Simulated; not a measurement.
in.yaml

```yaml
crystal:
  periodic: [false, false, false]
  atoms:
    - {symbol: Sn, position_ang: [0.000000, 0.000000, 0.000000]}
    - {symbol: H, position_ang: [0.000000, 0.000000, 1.881400]}
basis:
  gaussian: {orbitals: def2-SVP}
total_charge: 1
magnetization: {spin_polarized: true, initial_magnetization: 0}
hamiltonian: {xc: {name: PBE0}}
correlation: {method: ccsdt_q_b, electrons: valence}
scf: {omitted_lower_state_checks: [cluster_reference]}
```

```sh
$ dft run in.yaml --threads 1 --pin off --events-out ev --progress --plain --max-ram 2393MiB
```

Roughly how long does this take on 1 thread of Arm Neoverse V2, shared host, and how much host memory?

10 s wall and 0.29 GiB.

```
these checks for a lower state are left out or cut short: cluster_reference
661 factors; integrals over basis functions are off by at most 2.3e-7 eV
mean field evaluation 1: about -5838.2441 eV, gradient 8.9e0 eV
mean field evaluation 2: about -5838.2572 eV, gradient 8.9e0 eV
mean field evaluation 4: about -5839.0561 eV, gradient 8.3e-1 eV
mean field evaluation 8: about -5839.0611 eV, gradient 9.9e-3 eV
mean field evaluation 16: about -5837.7474 eV, gradient 4.8e0 eV
mean field -5839.06109605 eV, -214.5815374220 hartree, gradient 9.5e-7 eV, S^2 0.000000; 2 other end points of the search recorded, 0 dependent functions left out
4 core orbitals not correlated: weight in the atoms' cores, before any rotation towards them, 1.000 or more for the frozen orbitals, at most 0.000 for the correlated occupied ones
reference -5813.42656491 eV, -213.6394857783 hartree; 7, 7 occupied and 20, 20 virtual orbitals, 661 factors
second order -2.00403602 eV of doubles, -0.13922455 eV of singles
cycle   1  -2.45758075 eV  change   -3.2e-1 eV  update   6.3e-2
cycle   2  -2.68273909 eV  change   -2.3e-1 eV  update   2.7e-2
cycle   3  -2.70480101 eV  change   -2.2e-2 eV  update   8.6e-3
cycle   4  -2.70689966 eV  change   -2.1e-3 eV  update   2.6e-3
cycle   5  -2.70704055 eV  change   -1.4e-4 eV  update   5.0e-4
cycle   6  -2.70679476 eV  change    2.5e-4 eV  update   1.5e-4
cycle   7  -2.70680681 eV  change   -1.2e-5 eV  update   4.1e-5
cycle   8  -2.70683340 eV  change   -2.7e-5 eV  update   1.2e-5
cycle   9  -2.70683439 eV  change   -9.9e-7 eV  update   4.2e-6
cycle  10  -2.70683394 eV  change    4.4e-7 eV  update   1.7e-6
perturbative correction 0.00008578 eV, 0.0000031523 hartree
Total energy: -5816.13331307 eV, -213.7389569387 hartree
Checks for a lower state left out: cluster_reference
```
